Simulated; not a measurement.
**Iron, bcc: revPBE0 at the revPBE geometry**

Aim: see what exact exchange does to the levels, and what it costs. Spin polarisation is left out, though the real metal is magnetic, so these are not its levels. The cell comes from an earlier revPBE relaxation. Exact exchange is dear, so the k-mesh is coarse, and revPBE is run on the same mesh for comparison.

Program: an electronic-structure code. Level of theory: DFT, plane waves (420 eV) with PBE-made PAW files, scalar-relativistic; functionals as named at each step. These are calculated values, not measurements.

### 1 Starting point

Symmetry: Im-3m, No. 229, cubic system. The conventional cell has a = 2.776 Å, b = 2.776 Å, c = 2.776 Å, α = 90.00°, β = 90.00°, γ = 90.00°. Around Fe (site symmetry m-3m) lie 8 Fe at 2.40 Å.

Coordinates:

```xyz
1
Lattice="-1.3882 1.3882 1.3882 1.3882 -1.3882 1.3882 1.3882 1.3882 -1.3882" Properties=species:S:1:pos:R:3 pbc="T T T"
Fe    0.0000    0.0000    0.0000
```

### 2 revPBE, coarse mesh

The run with revPBE.

Input file input.yaml:

```yaml
crystal:
  lattice:
    - [-1.3881999478, 1.3881999478, 1.3881999478]
    - [1.3881999478, -1.3881999478, 1.3881999478]
    - [1.3881999478, 1.3881999478, -1.3881999478]
  atoms:
    - { symbol: Fe, position: [0.0, 0.0, 0.0] }
hamiltonian:
  xc: revpbe
  pseudopotentials:
    kind: paw
    paw:
      Fe: "pseudopotentials/Fe.paw"
basis:
  ecutwfc: 420
  fft_grid_basis: typed
kpoints:
  mp_grid: { grid: [8, 8, 8], shift: [0, 0, 0] }
magnetization:
  spin_polarized: false
scf:
  occupations: { method: fermi_dirac, width: 0.1 }
```

Standard output:

```text
Warning: RAYON_NUM_THREADS=4 ignored (pool sized by the plan → 4); use --threads N
Engine: dft, x86_64-unknown-linux-gnu
Pseudopotentials: kind: paw
Pseudopotential: Fe, paw, valence charge 16, recommended cutoff 420 eV (normal), <dir>
Functional definition: revPBE
  parameter kappa = 1.245
  parameter beta = 0.06672455060314922
  exchange = pbe_x(kappa = kappa, mu = beta*pi^2/3)
  correlation = pbe_c(beta = beta)
Crystal: 1 atoms, lattice volume = 10.701 Å³
Basis set: ecut = 420 eV, 201 PW (Γ)
Bands: 12, of which v1, the nominal top of the filled ones, is band 8 counted from 1 (7 counted from 0)
Symmetry: 48 space group operations
Space group: Im-3m (ITA 229), of the structure as read, at distance tolerance 2.2e-5 Å
k-points: 29 of 512
Non-local potential: Fe, projectors of the file, l = 0: 3, l = 1: 2, l = 2: 3, l = 3: 1
PAW form: soft (Blöchl's): semilocal exchange-correlation on the pseudo side does not see the compensation charge
PAW frozen core: Fe, regenerated for the run's functional, and the local potential with it (the file was generated under x = pbe(κ = 0.804, μ = 0.2195149727645171), c = pbe(β = 0.06672455060314922))
PAW one-centre angular grid: Fe, 590 points (default); XC on 64 Gauss nodes
Initial density: superposition of atomic densities (neutral atoms: chi_scale 0, normalization atom), corrected by the library's trained network
Initial wavefunctions: pseudopotential atomic-orbital guess
Functional: x = revpbe(κ = 1.245, μ = 0.2195149727645171), c = pbe(β = 0.06672455060314922)
SCF iter   1: F=—  HF=-4483.436819 eV  |F-HF|=—  |Δ(HF+E_count)|=         —  Δρ=5.30e-3  dr2=1.47e-3  ethr=1.77e-3  ⟨swp⟩=4.9  Hψ=1809  notcnv=0
preconditioner: auto → none  [metal: Δε(μ)=0.042 eV  Ē_g=10.262 eV  σ=0.100 eV  W_gap=0.10  n_scr=0 (ndim 8)  ℏωp=32.1 eV  f_vac=0.000  D(μ)=3.21/eV (n_scr^D=78)]
SCF iter   2: F=—  HF=-4483.436554 eV  |F-HF|=—  |Δ(HF+E_count)|=   2.65e-4  Δρ=1.31e-3  dr2=3.25e-5  ethr=9.21e-6  ⟨swp⟩=1.9  Hψ=718  notcnv=0
SCF iter   3: F=—  HF=-4483.436554 eV  |F-HF|=—  |Δ(HF+E_count)|=   1.61e-7  Δρ=5.24e-4  dr2=4.32e-6  ethr=2.03e-7  ⟨swp⟩=2.4  Hψ=512  notcnv=0
iter 4 did not close the SCF: its close was put off for the readings that it lacked (scf_convergence_deferred on its scf_iter line)
SCF iter   4: F=-4483.436558 eV  HF=-4483.436558 eV  |F-HF|=2.39e-8  |Δ(HF+E_count)|=   3.37e-6  Δρ=3.79e-5  dr2=7.62e-8  ethr=2.70e-8  ⟨swp⟩=2.2  Hψ=492  notcnv=0
iter 5 did not close the SCF: its close was put off for the readings that it lacked (scf_convergence_deferred on its scf_iter line)
SCF iter   5: F=-4483.436558 eV  HF=-4483.436558 eV  |F-HF|=2.09e-10  |Δ(HF+E_count)|=   4.93e-9  Δρ=1.07e-6  dr2=5.74e-11  ethr=4.76e-10  ⟨swp⟩=2.5  Hψ=565  notcnv=0
SCF iter   6: F=-4483.436558 eV  HF=-4483.436558 eV  |F-HF|=9.09e-13  |Δ(HF+E_count)|=  4.55e-11  Δρ=7.38e-8  dr2=3.48e-13  ethr=1.00e-12  ⟨swp⟩=1.1  Hψ=1075  notcnv=0
SCF 1 converged in 6 iterations: F = -4483.436558 eV  dr2 = 3.48e-13
SCF converged after 6 iterations
Free energy (F): -4483.436558 eV
Harris-Foulkes:  -4483.436558 eV  (|F-HF|=9.09e-13)
Internal energy: -4483.332869 eV  (E = F + TS)
E sigma→0 (E₀):  -4483.384713 eV
Entropy (-TS):   -0.103688 eV (-103.688 meV/atom)
Fermi energy:    20.163339 eV
--- Per-component energies (eV) ---
  E_band       = -191.063318
  E_kinetic    = 353.298469
  E_local      = -1987.305305  (includes V_loc(G=0)·N_el)
  E_nonlocal   = 214.687745
  E_hartree    = 838.464575
  E_xc         = -118.802792
  E_vxc        = -152.921980  (∫ρ·V_xc dr)
  E_paw        = -1367.682385  (= ΣΔE_a)
  E_vpaw       = -295.752090  (= ΣTr[D̂ρ^β])
  E_aug_tail   = 0.000728  (compensation charges beyond the density's cutoff)
  E_ewald      = -2415.959589
  E_core_change = -0.034316  (= ΣΔE_core)
  E_smearing   = -0.103688  (= −TS)
  E_closure    = 0.000000  (closes the sum)
  Σ components = -4483.436558   (vs F -4483.436558, Δ=0.00e0)
```

It took 0.24 s on 4 threads of an x86-64 CPU, shared host; peak memory 0.36 GiB.

(Continued in part 2 of 2.)
